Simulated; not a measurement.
# Lattice constants (Å)

A. NbN (rock salt, Fm-3m)
B. AlN (wurtzite, P6₃mc)

Computed with an electronic-structure code (plane waves, PAW), its PAW set soft_1. Each column's cells are at rest at that level. No structure search was made; lower ones may exist. No Hubbard U is applied. Distinct lengths of the conventional cell; for sheets those of the run's cell.

| cell | PBE | r2SCAN (own geometry) |
|---|---|---|
| A | 4.421 | 4.412 |
| B | 3.130, 5.017 | ? |

### Question
Complete the blanks.

### Answer

- B, r2SCAN (own geometry): 3.107, 4.978

The program is a quantum-chemistry and plane-wave code.
